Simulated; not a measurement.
## Smallest direct gap on the k points sampled of cubic perovskite BaTiO3 (cubic high-temperature phase) at several levels of theory

No measured value is used here.

```json
[
 {"level (code)": "LDA+SOC", "value (eV)": "?", "cell (Å³/atom)": "12.81"},
 {"level (code)": "PBEsol+SOC", "value (eV)": "1.81", "cell (Å³/atom)": "12.81"},
 {"level (code)": "PBE-D4", "value (eV)": "1.92", "cell (Å³/atom)": "12.76"},
 {"level (code)": "r²SCAN-D4", "value (eV)": "2.29", "cell (Å³/atom)": "12.67"},
 {"level (code)": "dielectric-dependent PBE hybrid", "value (eV)": "3.14", "cell (Å³/atom)": "12.81"},
 {"level (code)": "r²SCAN0", "value (eV)": "4.31", "cell (Å³/atom)": "12.81"},
 {"level (code)": "Hartree–Fock", "value (eV)": "?", "cell (Å³/atom)": "12.81"}
]
```

**Question.** Fill in the missing entries.

**Answer.** 
- LDA+SOC, value (eV): 1.77
- Hartree–Fock, value (eV): 11.95

At these levels the smallest gap is indirect and lower: LDA+SOC 1.71, PBEsol+SOC 1.75, PBE-D4 1.82, r²SCAN-D4 2.19, dielectric-dependent PBE hybrid 3.06, r²SCAN0 4.24 eV. Computed values are for a static lattice. Levels without +SOC have no spin–orbit coupling; where heavier elements are present it shifts gaps, mostly down, and can invert bands.  The dielectric-dependent PBE hybrid took an exact-exchange fraction of 0.150 (1/ε∞ as computed). PBE-D4, r²SCAN-D4: the relaxation could not lower the start's symmetry, so the cell can be a saddle point above a distorted one. Values are at the measured cell; PBE-D4 at the level's own equilibrium cell; r²SCAN-D4 at the level's own relaxed cell. Cutoffs and k meshes differ between the levels. The program's density-functional and Hartree–Fock values are scalar-relativistic unless marked +SOC, with PAW data made under PBE.
